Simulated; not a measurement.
Input (PBE0/def2-TZVPD):

Input:
```yaml
crystal:
  periodic: [false, false, false]
  atoms:
    - {symbol: O, position_ang: [0.67531939, 0.08570826, 1.21578690]}
    - {symbol: C, position_ang: [0.06089834, 0.12797473, 0.10750752]}
    - {symbol: C, position_ang: [-0.32763936, 1.24106744, -0.61255944]}
    - {symbol: C, position_ang: [-0.29036899, -1.24656785, -0.50134071]}
    - {symbol: H, position_ang: [-0.90767409, -1.80678104, 0.20937975]}
    - {symbol: H, position_ang: [-0.85220183, 1.15134108, -1.55652673]}
    - {symbol: H, position_ang: [-0.11097141, 2.23680331, -0.23962904]}
    - {symbol: H, position_ang: [0.63084779, -1.82189023, -0.64414044]}
    - {symbol: H, position_ang: [-0.81989546, -1.17998507, -1.45702293]}
basis:
  gaussian:
    orbitals: def2-TZVPD
hamiltonian:
  xc: {name: PBE0}
total_charge: -1
output: {forces: true}
```

Output:

```
Functional definition: PBE0
integrals: 0.08 GiB planned
961 factors; their error is unknown
mean field: 0.93 GiB planned
mean field evaluation 1: about -5231.1185 eV, gradient 4.4e1 eV
mean field evaluation 2: about -5228.8229 eV, gradient 5.2e1 eV
mean field evaluation 4: about -5235.5407 eV, gradient 2.7e0 eV
mean field evaluation 8: about -5235.5503 eV, gradient 4.6e-1 eV
mean field evaluation 16: about -5235.5506 eV, gradient 1.7e-5 eV
mean field -5235.55056759 eV, -192.4029345755 hartree, gradient 1.7e-5 eV, S^2 0.000000; 0 other end points of the search recorded, 0 dependent functions left out
the calculation of the forces begins
reference -5235.55060621 eV, -192.4029359947 hartree; 16, 16 occupied and 180, 180 virtual orbitals, 961 factors
Total energy: -5235.55060621 eV, -192.4029359947 hartree
Atom 0 at     0.675319     0.085708     1.215787 Å, force    -0.089281     0.022083    -0.161325 eV/Å
Atom 1 at     0.060898     0.127975     0.107508 Å, force    -0.012940    -0.121630    -0.021171 eV/Å
Atom 2 at    -0.327639     1.241067    -0.612559 Å, force     0.058824    -0.123819     0.108226 eV/Å
Atom 3 at    -0.290369    -1.246568    -0.501341 Å, force     0.043945     0.177639     0.076068 eV/Å
Atom 4 at    -0.907674    -1.806781     0.209380 Å, force    -0.010458     0.003642     0.023595 eV/Å
Atom 5 at    -0.852202     1.151341    -1.556527 Å, force    -0.023604    -0.029963    -0.042018 eV/Å
Atom 6 at    -0.110971     2.236803    -0.239629 Å, force     0.014740     0.043162     0.025806 eV/Å
Atom 7 at     0.630848    -1.821890    -0.644140 Å, force     0.025606     0.003288     0.003588 eV/Å
Atom 8 at    -0.819895    -1.179985    -1.457023 Å, force    -0.006833     0.025599    -0.012769 eV/Å
Dipole moment:    -0.251201    -0.409672    -0.445553 e Å
```

It need not be the lowest isomer of its formula. Whether it binds its extra electron was not tested at this geometry.
